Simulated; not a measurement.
Compare A (`CC(C)(C)C#N`) with its isomer B (`C1=CCNCC1`).

Gas-phase electronic energies from the program, PBE0-D4/def2-TZVP geometries. CBS: MP2 limit from def2 TZ/QZ plus the TZ coupled-cluster correction, frozen cores. Functionals use def2-TZVPP. B3LYP here is the variant with VWN-RPA as its local correlation; programs differ in this.

(1) Which isomer does CCSD(T)/CBS put lower? Give the gap. (An estimate is asked.)

(2) Give E(B) − E(A) in kcal/mol with HF/def2-TZVPP, BLYP-D4, B3LYP-D4, B3LYP, LDA (SPW92), CCSD(T)/def2-TZVPP, CCSD/def2-TZVPP. (Best estimate.)

(3) Does the order hold for the free energy at 298.15 K (harmonic terms from PBE0-D4)? (An estimate is asked.)

Largest T1 diagnostic: 0.011.

Answers

(1) The calculation gave: A, by 16.2 kcal/mol.

(2) Computed: HF/def2-TZVPP 19.5, BLYP-D4 16.8, B3LYP-D4 14.7, B3LYP 15.6, LDA (SPW92) 1.0, CCSD(T)/def2-TZVPP 18.2, CCSD/def2-TZVPP 17.9. None reverses the order clearly.

(3) The calculation gave: Yes: G(B) − G(A) = +19.7 kcal/mol.

Leaving LDA and LC-ωPBE aside and taking each functional with its dispersion term where it has one, the values, not all of them listed here, spread over 9.0 kcal/mol, from HSE06-D4 to B2PLYP. LDA lies −10.5 kcal/mol from PBE without D4. From r2SCAN to r2SCAN0 (25 % exact exchange), in def2-TZVPP and without D4, E(B) − E(A) moves by −2.1 kcal/mol.

Wall times of runs on species here (15 atoms): PBE0-D4/def2-TZVPP single point (2 runs), 2.6 to 6.5 s each; PBE0-D4/def2-TZVP vibrational analysis (2 runs), 99 s to 5.7 min each. They ran on one NVIDIA H100 GPU, with 2 threads of AMD EPYC 7R13. The hosts and some GPUs were shared, so the times are rough. The program was a development build.
